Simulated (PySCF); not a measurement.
Input for PySCF:
```python
from pyscf import gto, scf, dft

mol = gto.M(
    atom='''
C     0.002516   -0.004274    0.213843
C    -0.010288   -0.013517    1.409876
C     0.009017    0.011792   -1.231568
H    -0.034810   -0.014362    2.458140
H    -0.015690    1.040633   -1.590244
H     0.908339   -0.473778   -1.609429
H    -0.865304   -0.516494   -1.611373
''',
    basis='def2-svp',
    charge=1,
    spin=3,
    verbose=4,
)

mf = dft.UKS(mol)
mf.xc = 'camb3lyp'
mf.kernel()
```

**Question.** Predict the HOMO energy from PySCF with CAMB3LYP/def2-SVP.

**Answer.** -11.38 eV

**Question.** Predict the Mulliken (on the basis functions themselves) charges in atom order from CAMB3LYP/def2-SVP.

**Answer.** C1 0.36, C2 -0.04, C3 0.09, H4 0.14, H5 0.16, H6 0.14, H7 0.16

**Question.** Give the total energy at the level CAMB3LYP/def2-SVP.

**Answer.** -115.8918 Eh

**Question.** Estimate the nuclear repulsion energy that CAMB3LYP/def2-SVP returns for this input.

**Answer.** 59.1922 Eh

These values belong to a quartet (three unpaired electrons) of the propyne cation, an excited spin state: the cation's ground state is a doublet. The HOMO is the highest occupied alpha level, and an empty beta level lies just below it. The SCF solution isn't shown to be the lowest quartet either.
